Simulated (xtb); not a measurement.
xtb input (GFN1-xTB):

```bash
xtb mol.xyz --gfn 1 --sp --chrg -1 --uhf 0
```
mol.xyz:
```
2

C     -0.00000000    -0.00000000    -0.63014053
N      0.00000000     0.00000000     0.54012046
```

End of the output:

```
         :::::::::::::::::::::::::::::::::::::::::::::::::::::
         ::                     SUMMARY                     ::
         :::::::::::::::::::::::::::::::::::::::::::::::::::::
         :: total energy              -5.382234379056 Eh    ::
         :: gradient norm              0.030902523903 Eh/a0 ::
         :: HOMO-LUMO gap              4.923706430016 eV    ::
         ::.................................................::
         :: SCC energy                -5.464498711657 Eh    ::
         :: -> electrostatic           0.197259012870 Eh    ::
         :: repulsion energy           0.082460558725 Eh    ::
         :: dispersion energy         -0.000196226123 Eh    ::
         :: halogen bond corr.         0.000000000000 Eh    ::
         :: add. restraining           0.000000000000 Eh    ::
         :: total charge              -1.000000000000 e     ::
         :::::::::::::::::::::::::::::::::::::::::::::::::::::

           -------------------------------------------------
          |                Property Printout                |
           -------------------------------------------------

    * Orbital Energies and Occupations

         #    Occupation            Energy/Eh            Energy/eV
      -------------------------------------------------------------
         1        2.0000           -0.3849972             -10.4763
         2        2.0000           -0.1686518              -4.5892
         3        2.0000           -0.1319567              -3.5907
         4        2.0000           -0.1319567              -3.5907
         5        2.0000           -0.0508122              -1.3827 (HOMO)
         6                          0.1301307               3.5410 (LUMO)
         7                          0.1301307               3.5410
         8                          1.3206965              35.9380
      -------------------------------------------------------------
                  HL-Gap            0.1809429 Eh            4.9237 eV
             Fermi-level            0.0396593 Eh            1.0792 eV

  Mulliken/CM5 charges         n(s)   n(p)   n(d)
     1C    -0.44049 -0.32663   1.576  2.865  0.000
     2N    -0.55951 -0.67337   1.704  3.856  0.000

Wiberg/Mayer (AO) data.
largest (>0.10) Wiberg bond orders for each atom

 ---------------------------------------------------------------------------
     #   Z sym  total        # sym  WBO       # sym  WBO       # sym  WBO
 ---------------------------------------------------------------------------
     1   6 C    2.896 --     2 N    2.896
     2   7 N    2.896 --     1 C    2.896
 ---------------------------------------------------------------------------

Topologies differ in total number of bonds
Writing topology from bond orders to xtbtopo.mol

 dipole moment from electron density (au)
     X       Y       Z
  -0.0000  -0.0000   0.1871  total (Debye):    0.475

           -------------------------------------------------
          | TOTAL ENERGY               -5.382234379056 Eh   |
          | GRADIENT NORM               0.030902523903 Eh/α |
Note: The following floating-point exceptions are signalling: IEEE_DENORMAL
normal termination of xtb
          | HOMO-LUMO GAP               4.923706430016 eV   |
           -------------------------------------------------

------------------------------------------------------------------------
------------------------------------------------------------------------
 total:
 SCF:
```
